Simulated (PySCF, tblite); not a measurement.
# C₅H₆: deprotonation, part 3 of 3

tblite 0.8.0 and PySCF 2.14.0. Atoms count from 0. Earlier steps stand in the parts before.

### 26 Deprotonation: wB97X-D3(BJ)/ma-def2-TZVP

This step combines the energies above: geometries from PBE0-D3(BJ)/ma-def2-SVP, zero-point and thermal terms from PBE0-D3(BJ)/ma-def2-SVP.

The job: settings as JSON, then the geometry in Å.

```
{"job": {"kind": "ac", "geom": {"xc": "PBE0", "basis": "ma-def2-SVP", "d3": "d3bj", "grid": 1}, "hess": 1, "level": {"xc": "wB97X", "basis": "ma-def2-TZVP", "d3": "d3bj", "solvents": ["toluene"]}}, "charge": 0, "multiplicity": 1}
C     -1.051987     0.747693    -0.207103
C      0.234954     1.158640    -0.159271
C      1.114800    -0.024190     0.094107
C      0.153005    -1.166297     0.184042
C     -1.103048    -0.698982     0.006479
H     -1.923889     1.382442    -0.377265
H      0.597940     2.180128    -0.282299
H      1.706400     0.092008     1.021787
H      1.855245    -0.169793    -0.714926
H      0.443358    -2.202278     0.365133
H     -2.018397    -1.294012     0.017968
```

Output (the driver's rows laid out field by field):

```text
deprotonation site by site, wB97X-D3(BJ)/ma-def2-TZVP // PBE0-D3(BJ)/ma-def2-SVP

row 1
  formula                 C5H5
  charge                  -1
  multiplicity            1
  smiles                  c1cc[cH-]c1
  kept                    yes
  pieces                  1
  point_group             D5h
  atom                    2
  element                 C
  electronic              1524.84
  enthalpy                1495.16
  free_energy             1467.77
  solution                toluene 1333.75
  share_gas               1.0
  share_solution          toluene 1.0

row 2
  formula                 C5H5
  charge                  -1
  multiplicity            1
  smiles                  [C-]1=CC=CC1
  kept                    yes
  pieces                  1
  point_group             Cs
  atom                    1
  element                 C
  electronic              1725.5
  enthalpy                1692.91
  free_energy             1658.45
  solution                toluene 1515.99
  share_gas               3.929e-34
  share_solution          toluene 1.183e-32

row 3
  formula                 C5H5
  charge                  -1
  multiplicity            1
  smiles                  [C-]1=CCC=C1
  kept                    yes
  pieces                  1
  point_group             Cs
  atom                    0
  element                 C
  electronic              1732.96
  enthalpy                1700.64
  free_energy             1666.51
  solution                toluene 1522.34
  share_gas               1.521e-35
  share_solution          toluene 9.13e-34
```

Run time: 11 min. Hardware: 1 thread of Arm Neoverse V2, shared host; peak memory 0.76 GiB.

Energy needed to remove a proton (kJ/mol, gas phase, 298 K for the thermal columns):

```tsv
site	product	electronic	enthalpy	free energy
C2	c1cc[cH-]c1	1524.8	1495.2	1467.8
C1	[C-]1=CC=CC1	1725.5	1692.9	1658.5
C0	[C-]1=CCC=C1	1733.0	1700.6	1666.5
```

Free energies in a continuum (kJ/mol, same sign; the bare proton is left unsolvated, so these are no solution acidities or basicities): toluene: C2 1333.8, C1 1516.0, C0 1522.3.

### 27 Single point (C5H6): M06-L/def2-SV(P)

Geometry: PBE0-D3(BJ)/ma-def2-SVP.

The job, as its differences from that of step 26:

```diff
@@ -1,2 +1,2 @@
-{"job": {"kind": "ac", "geom": {"xc": "PBE0", "basis": "ma-def2-SVP", "d3": "d3bj", "grid": 1}, "hess": 1, "level": {"xc": "wB97X", "basis": "ma-def2-TZVP", "d3": "d3bj", "solvents": ["toluene"]}}, "charge": 0, "multiplicity": 1}
+{"job": {"kind": "sp", "xc": "M06-L", "basis": "def2-SV(P)", "grid": 1, "scf": {"conv": 1e-06}}, "charge": 0, "multiplicity": 1}
 C     -1.051987     0.747693    -0.207103
```

Output:

```text
final grid: 40736 points
cycle   1  E = -193.8623976288  dE =  4.989e-01  |g| = 4.259e-01  |ddm| = 3.522e+00
cycle   2  E = -193.8176265497  dE =  4.477e-02  |g| = 5.961e-01  |ddm| = 1.195e+00
cycle   3  E = -193.9157645907  dE = -9.814e-02  |g| = 5.061e-02  |ddm| = 7.627e-01
cycle   4  E = -193.9157864059  dE = -2.182e-05  |g| = 4.861e-02  |ddm| = 1.123e-01
cycle   5  E = -193.9164413621  dE = -6.550e-04  |g| = 7.645e-03  |ddm| = 5.819e-02
cycle   6  E = -193.9164565504  dE = -1.519e-05  |g| = 1.784e-03  |ddm| = 1.042e-02
cycle   7  E = -193.9164573037  dE = -7.532e-07  |g| = 4.099e-04  |ddm| = 2.248e-03
converged SCF energy = -193.9164573037
```

It took 2.3 s on 1 thread of Arm Neoverse V2, shared host.

### 28 Single point (C5H5−, c1cc[cH-]c1): M06-L/def2-SV(P)

Geometry: PBE0-D3(BJ)/ma-def2-SVP.

The job: settings as JSON, then the geometry in Å.

```
{"job": {"kind": "sp", "xc": "M06-L", "basis": "def2-SV(P)", "grid": 1, "scf": {"conv": 1e-06}}, "charge": -1, "multiplicity": 1}
C     -1.116741     0.729503    -0.177363
C      0.240826     1.108893    -0.295805
C      1.033260    -0.054860    -0.159785
C      0.165534    -1.153531     0.042434
C     -1.163233    -0.668754     0.031694
H     -1.979972     1.400324    -0.236909
H      0.612861     2.124886    -0.463268
H      2.126397    -0.097789    -0.203709
H      0.469186    -2.196021     0.182812
H     -2.068795    -1.270137     0.162163
```

Output:

```text
final grid: 38264 points
cycle   1  E = -193.1889396467  dE =  5.907e-01  |g| = 6.811e-01  |ddm| = 3.550e+00
cycle   2  E = -193.0162980462  dE =  1.726e-01  |g| = 1.079e+00  |ddm| = 2.644e+00
cycle   3  E = -193.3324731422  dE = -3.162e-01  |g| = 3.399e-02  |ddm| = 1.703e+00
cycle   4  E = -193.3327758018  dE = -3.027e-04  |g| = 9.501e-03  |ddm| = 1.322e-01
cycle   5  E = -193.3327980462  dE = -2.224e-05  |g| = 1.292e-03  |ddm| = 1.576e-02
cycle   6  E = -193.3327976110  dE =  4.352e-07  |g| = 1.739e-03  |ddm| = 3.996e-03
cycle   7  E = -193.3327984965  dE = -8.856e-07  |g| = 1.608e-04  |ddm| = 2.543e-03
converged SCF energy = -193.3327984965
```

Run time: 2.1 s. Hardware: 1 thread of Arm Neoverse V2, shared host.

### 29 Single point (C5H6): M06-L/def2-SV(P) in toluene

Geometry: PBE0-D3(BJ)/ma-def2-SVP.

The job: settings as JSON, then the geometry in Å.

```
{"job": {"kind": "sp", "xc": "M06-L", "basis": "def2-SV(P)", "grid": 1, "solvent": "toluene", "scf": {"conv": 1e-06}}, "charge": 0, "multiplicity": 1}
C     -1.051987     0.747693    -0.207103
C      0.234954     1.158640    -0.159271
C      1.114800    -0.024190     0.094107
C      0.153005    -1.166297     0.184042
C     -1.103048    -0.698982     0.006479
H     -1.923889     1.382442    -0.377265
H      0.597940     2.180128    -0.282299
H      1.706400     0.092008     1.021787
H      1.855245    -0.169793    -0.714926
H      0.443358    -2.202278     0.365133
H     -2.018397    -1.294012     0.017968
```

Output:

```text
final grid: 40736 points
cycle   1  E = -193.8658312108  dE =  4.956e-01  |g| = 4.175e-01  |ddm| = 3.523e+00
cycle   2  E = -193.8288894353  dE =  3.694e-02  |g| = 5.651e-01  |ddm| = 1.116e+00
cycle   3  E = -193.9174859453  dE = -8.860e-02  |g| = 3.873e-02  |ddm| = 6.883e-01
cycle   4  E = -193.9175302883  dE = -4.434e-05  |g| = 3.493e-02  |ddm| = 8.333e-02
cycle   5  E = -193.9178501688  dE = -3.199e-04  |g| = 8.922e-03  |ddm| = 4.295e-02
cycle   6  E = -193.9178715541  dE = -2.139e-05  |g| = 1.592e-03  |ddm| = 1.084e-02
cycle   7  E = -193.9178721506  dE = -5.965e-07  |g| = 3.972e-04  |ddm| = 1.994e-03
converged SCF energy = -193.9178721506
```

Run time: 1.7 s. Hardware: 1 thread of Arm Neoverse V2, shared host.

### 30 Single point (C5H5−, c1cc[cH-]c1): M06-L/def2-SV(P) in toluene

Geometry: PBE0-D3(BJ)/ma-def2-SVP.

The job: settings as JSON, then the geometry in Å.

```
{"job": {"kind": "sp", "xc": "M06-L", "basis": "def2-SV(P)", "grid": 1, "solvent": "toluene", "scf": {"conv": 1e-06}}, "charge": -1, "multiplicity": 1}
C     -1.116741     0.729503    -0.177363
C      0.240826     1.108893    -0.295805
C      1.033260    -0.054860    -0.159785
C      0.165534    -1.153531     0.042434
C     -1.163233    -0.668754     0.031694
H     -1.979972     1.400324    -0.236909
H      0.612861     2.124886    -0.463268
H      2.126397    -0.097789    -0.203709
H      0.469186    -2.196021     0.182812
H     -2.068795    -1.270137     0.162163
```

Output:

```text
final grid: 38264 points
cycle   1  E = -193.2523665858  dE =  5.274e-01  |g| = 6.625e-01  |ddm| = 3.551e+00
cycle   2  E = -193.1124237188  dE =  1.399e-01  |g| = 1.005e+00  |ddm| = 2.270e+00
cycle   3  E = -193.3874418995  dE = -2.750e-01  |g| = 3.205e-02  |ddm| = 1.436e+00
cycle   4  E = -193.3877016457  dE = -2.597e-04  |g| = 8.592e-03  |ddm| = 1.103e-01
cycle   5  E = -193.3877199657  dE = -1.832e-05  |g| = 9.991e-04  |ddm| = 1.260e-02
cycle   6  E = -193.3877198550  dE =  1.108e-07  |g| = 1.142e-03  |ddm| = 2.607e-03
cycle   7  E = -193.3877202238  dE = -3.688e-07  |g| = 1.818e-04  |ddm| = 1.661e-03
converged SCF energy = -193.3877202238
```

Run time: 1.6 s. Hardware: 1 thread of Arm Neoverse V2, shared host.

### 31 Single point (C₅H₅−, [C-]1=CC=CC1): M06-L/def2-SV(P)

Geometry: PBE0-D3(BJ)/ma-def2-SVP.

The job: settings as JSON, then the geometry in Å.

```
{"job": {"kind": "sp", "xc": "M06-L", "basis": "def2-SV(P)", "grid": 1, "scf": {"conv": 1e-06}}, "charge": -1, "multiplicity": 1}
C     -1.026025     0.744987    -0.202873
C      0.260650     1.238468    -0.177737
C      1.095043    -0.017333     0.076482
C      0.160700    -1.196031     0.181742
C     -1.093376    -0.703509     0.010325
H     -1.934349     1.345385    -0.363638
H      1.703177     0.112332     0.995110
H      1.840230    -0.148925    -0.734470
H      0.434684    -2.241903     0.360982
H     -2.014184    -1.304722     0.029910
```

Output:

```text
final grid: 38264 points
cycle   1  E = -193.1086913246  dE =  5.246e-01  |g| = 6.581e-01  |ddm| = 3.549e+00
cycle   2  E = -192.5547943150  dE =  5.539e-01  |g| = 1.443e+00  |ddm| = 8.036e+00
cycle   3  E = -193.2100044868  dE = -6.552e-01  |g| = 3.563e-01  |ddm| = 7.627e+00
cycle   4  E = -193.2460207398  dE = -3.602e-02  |g| = 1.409e-01  |ddm| = 9.392e-01
cycle   5  E = -193.2510940613  dE = -5.073e-03  |g| = 3.980e-02  |ddm| = 1.988e-01
cycle   6  E = -193.2514987475  dE = -4.047e-04  |g| = 1.491e-02  |ddm| = 7.352e-02
cycle   7  E = -193.2515577135  dE = -5.897e-05  |g| = 2.952e-03  |ddm| = 2.619e-02
cycle   8  E = -193.2515578401  dE = -1.265e-07  |g| = 2.852e-03  |ddm| = 6.914e-03
cycle   9  E = -193.2515601279  dE = -2.288e-06  |g| = 3.644e-04  |ddm| = 4.085e-03
cycle  10  E = -193.2515601611  dE = -3.316e-08  |g| = 1.689e-04  |ddm| = 9.139e-04
converged SCF energy = -193.2515601611
```

Wall time 2.9 s (1 thread of Arm Neoverse V2, shared host).

### 32 Single point (C₅H₅−, [C-]1=CC=CC1): M06-L/def2-SV(P) in toluene

Geometry: PBE0-D3(BJ)/ma-def2-SVP.

The job, as its differences from that of step 31:

```diff
@@ -1,2 +1,2 @@
-{"job": {"kind": "sp", "xc": "M06-L", "basis": "def2-SV(P)", "grid": 1, "scf": {"conv": 1e-06}}, "charge": -1, "multiplicity": 1}
+{"job": {"kind": "sp", "xc": "M06-L", "basis": "def2-SV(P)", "grid": 1, "solvent": "toluene", "scf": {"conv": 1e-06}}, "charge": -1, "multiplicity": 1}
 C     -1.026025     0.744987    -0.202873
```

Output:

```text
final grid: 38264 points
cycle   1  E = -193.1782887948  dE =  4.552e-01  |g| = 6.335e-01  |ddm| = 3.547e+00
cycle   2  E = -192.9898594397  dE =  1.884e-01  |g| = 1.013e+00  |ddm| = 3.868e+00
cycle   3  E = -193.2991815618  dE = -3.093e-01  |g| = 1.763e-01  |ddm| = 3.015e+00
cycle   4  E = -193.3068267079  dE = -7.645e-03  |g| = 8.512e-02  |ddm| = 3.943e-01
cycle   5  E = -193.3087987400  dE = -1.972e-03  |g| = 1.735e-02  |ddm| = 1.389e-01
cycle   6  E = -193.3088614538  dE = -6.271e-05  |g| = 7.935e-03  |ddm| = 2.760e-02
cycle   7  E = -193.3088767650  dE = -1.531e-05  |g| = 2.211e-03  |ddm| = 1.022e-02
cycle   8  E = -193.3088777001  dE = -9.351e-07  |g| = 1.260e-03  |ddm| = 4.153e-03
cycle   9  E = -193.3088781324  dE = -4.323e-07  |g| = 1.669e-04  |ddm| = 1.574e-03
converged SCF energy = -193.3088781324
```

Run time: 1.9 s. Hardware: 1 thread of Arm Neoverse V2, shared host.

### 33 Single point (C₅H₅−, [C-]1=CCC=C1): M06-L/def2-SV(P)

Geometry: PBE0-D3(BJ)/ma-def2-SVP.

The job: settings as JSON, then the geometry in Å.

```
{"job": {"kind": "sp", "xc": "M06-L", "basis": "def2-SV(P)", "grid": 1, "scf": {"conv": 1e-06}}, "charge": -1, "multiplicity": 1}
C     -1.132742     0.799593    -0.220322
C      0.193469     1.143630    -0.164062
C      1.128662    -0.022713     0.086757
C      0.170277    -1.170603     0.180000
C     -1.082825    -0.673189     0.004137
H      0.601214     2.159484    -0.282918
H      1.723998     0.094267     1.017274
H      1.868159    -0.166723    -0.729536
H      0.460341    -2.213170     0.360010
H     -1.980061    -1.309839     0.026549
```

Output:

```text
final grid: 38264 points
cycle   1  E = -193.0989429528  dE =  5.359e-01  |g| = 6.703e-01  |ddm| = 3.569e+00
cycle   2  E = -192.1521821160  dE =  9.468e-01  |g| = 1.694e+00  |ddm| = 1.819e+01
cycle   3  E = -193.1917675821  dE = -1.040e+00  |g| = 4.217e-01  |ddm| = 1.789e+01
cycle   4  E = -193.2423989649  dE = -5.063e-02  |g| = 1.420e-01  |ddm| = 9.843e-01
cycle   5  E = -193.2467607173  dE = -4.362e-03  |g| = 5.780e-02  |ddm| = 3.256e-01
cycle   6  E = -193.2475796413  dE = -8.189e-04  |g| = 1.964e-02  |ddm| = 1.284e-01
cycle   7  E = -193.2476839261  dE = -1.043e-04  |g| = 5.830e-03  |ddm| = 3.982e-02
cycle   8  E = -193.2476905068  dE = -6.581e-06  |g| = 3.402e-03  |ddm| = 1.136e-02
cycle   9  E = -193.2476939060  dE = -3.399e-06  |g| = 4.006e-04  |ddm| = 4.529e-03
cycle  10  E = -193.2476939405  dE = -3.448e-08  |g| = 1.929e-04  |ddm| = 8.125e-04
converged SCF energy = -193.2476939405
```

It took 2.9 s on 1 thread of Arm Neoverse V2, shared host.

### 34 Single point (C₅H₅−, [C-]1=CCC=C1): M06-L/def2-SV(P) in toluene

Geometry: PBE0-D3(BJ)/ma-def2-SVP.

The job, as its differences from that of step 33:

```diff
@@ -1,2 +1,2 @@
-{"job": {"kind": "sp", "xc": "M06-L", "basis": "def2-SV(P)", "grid": 1, "scf": {"conv": 1e-06}}, "charge": -1, "multiplicity": 1}
+{"job": {"kind": "sp", "xc": "M06-L", "basis": "def2-SV(P)", "grid": 1, "solvent": "toluene", "scf": {"conv": 1e-06}}, "charge": -1, "multiplicity": 1}
 C     -1.132742     0.799593    -0.220322
```

Output:

```text
final grid: 38264 points
cycle   1  E = -193.1709992726  dE =  4.640e-01  |g| = 6.421e-01  |ddm| = 3.567e+00
cycle   2  E = -192.9678715134  dE =  2.031e-01  |g| = 1.037e+00  |ddm| = 4.862e+00
cycle   3  E = -193.2965451418  dE = -3.287e-01  |g| = 1.748e-01  |ddm| = 4.096e+00
cycle   4  E = -193.3032302693  dE = -6.685e-03  |g| = 9.283e-02  |ddm| = 3.563e-01
cycle   5  E = -193.3055495601  dE = -2.319e-03  |g| = 9.947e-03  |ddm| = 1.161e-01
cycle   6  E = -193.3055689062  dE = -1.935e-05  |g| = 5.014e-03  |ddm| = 2.077e-02
cycle   7  E = -193.3055752150  dE = -6.309e-06  |g| = 1.300e-03  |ddm| = 8.151e-03
cycle   8  E = -193.3055756569  dE = -4.419e-07  |g| = 2.161e-04  |ddm| = 3.017e-03
converged SCF energy = -193.3055756569
```

Wall time 1.8 s (1 thread of Arm Neoverse V2, shared host).

### 35 Deprotonation: M06-L/def2-SV(P)

This step combines the energies above: geometries from PBE0-D3(BJ)/ma-def2-SVP, zero-point and thermal terms from PBE0-D3(BJ)/ma-def2-SVP.

The job: settings as JSON, then the geometry in Å.

```
{"job": {"kind": "ac", "geom": {"xc": "PBE0", "basis": "ma-def2-SVP", "d3": "d3bj", "grid": 1}, "hess": 1, "level": {"xc": "M06-L", "basis": "def2-SV(P)", "grid": 1, "scf": {"conv": 1e-06}, "solvents": ["toluene"]}}, "charge": 0, "multiplicity": 1}
C     -1.051987     0.747693    -0.207103
C      0.234954     1.158640    -0.159271
C      1.114800    -0.024190     0.094107
C      0.153005    -1.166297     0.184042
C     -1.103048    -0.698982     0.006479
H     -1.923889     1.382442    -0.377265
H      0.597940     2.180128    -0.282299
H      1.706400     0.092008     1.021787
H      1.855245    -0.169793    -0.714926
H      0.443358    -2.202278     0.365133
H     -2.018397    -1.294012     0.017968
```

Output (the driver's rows laid out field by field):

```text
deprotonation site by site, M06-L/def2-SV(P) // PBE0-D3(BJ)/ma-def2-SVP

row 1
  formula                 C5H5
  charge                  -1
  multiplicity            1
  smiles                  c1cc[cH-]c1
  kept                    yes
  pieces                  1
  point_group             D5h
  atom                    2
  element                 C
  electronic              1532.4
  enthalpy                1502.72
  free_energy             1475.33
  solution                toluene 1334.85
  share_gas               1.0
  share_solution          toluene 1.0

row 2
  formula                 C5H5
  charge                  -1
  multiplicity            1
  smiles                  [C-]1=CC=CC1
  kept                    yes
  pieces                  1
  point_group             Cs
  atom                    1
  element                 C
  electronic              1745.69
  enthalpy                1713.1
  free_energy             1678.64
  solution                toluene 1531.87
  share_gas               2.408e-36
  share_solution          toluene 3.045e-35

row 3
  formula                 C5H5
  charge                  -1
  multiplicity            1
  smiles                  [C-]1=CCC=C1
  kept                    yes
  pieces                  1
  point_group             Cs
  atom                    0
  element                 C
  electronic              1755.84
  enthalpy                1723.52
  free_energy             1689.38
  solution                toluene 1541.13
  share_gas               3.163e-38
  share_solution          toluene 7.266e-37
```

Run time: 17 s. Hardware: 1 thread of Arm Neoverse V2, shared host.

Energy needed to remove a proton (kJ/mol, gas phase, 298 K for the thermal columns):

```tsv
site	product	electronic	enthalpy	free energy
C2	c1cc[cH-]c1	1532.4	1502.7	1475.3
C1	[C-]1=CC=CC1	1745.7	1713.1	1678.6
C0	[C-]1=CCC=C1	1755.8	1723.5	1689.4
```

Free energies in a continuum (kJ/mol, same sign; the bare proton is left unsolvated, so these are no solution acidities or basicities): toluene: C2 1334.8, C1 1531.9, C0 1541.1.

### 36 Outcome

What follows sums up all 3 parts.

| quantity | value |
| --- | --- |
| strongest single infrared mode (GFN2-xTB) | 3137 cm⁻¹, 97 km/mol |
| zero-point energy (GFN2-xTB) | 56.8 kcal/mol |
| point group | C2v |
| rotational constants (main isotopes) | 8.46, 8.26, 4.29 GHz |
| ΔH of deprotonation, C2 (wB97X-D3(BJ)/ma-def2-TZVP) | 1495.2 kJ/mol |
| ΔH of deprotonation, C1 (wB97X-D3(BJ)/ma-def2-TZVP) | 1692.9 kJ/mol |
| ΔH of deprotonation, C0 (wB97X-D3(BJ)/ma-def2-TZVP) | 1700.6 kJ/mol |
| ΔH of deprotonation, C2 (M06-L/def2-SV(P)) | 1502.7 kJ/mol |
| ΔH of deprotonation, C1 (M06-L/def2-SV(P)) | 1713.1 kJ/mol |

In words: All 27 modes are real, so the xTB geometry is a minimum. The strongest single mode, at 3137 cm⁻¹, moves mainly H6 and H9. Unscaled tight-binding wavenumbers are off by several per cent, some by more. Its intensities can rank the bands wrongly. Over 2 steps the energy fell by 0.047 eV; of the close pairs, C3–H9 changed most, 1.075 to 1.091 Å (PBE0/ma-def2-SVP). At wB97X-D3(BJ)/ma-def2-TZVP the ΔH of deprotonation runs from 1495.2 kJ/mol (C2) to 1700.6 kJ/mol (C0). At M06-L/def2-SV(P) the ΔH of deprotonation runs from 1502.7 kJ/mol (C2) to 1723.5 kJ/mol (C0). def2-SV(P) has no diffuse functions, so free anions lie too high and their energies here are off.

The anion's highest level is positive in at least one run, so there the basis alone may hold the extra electron.
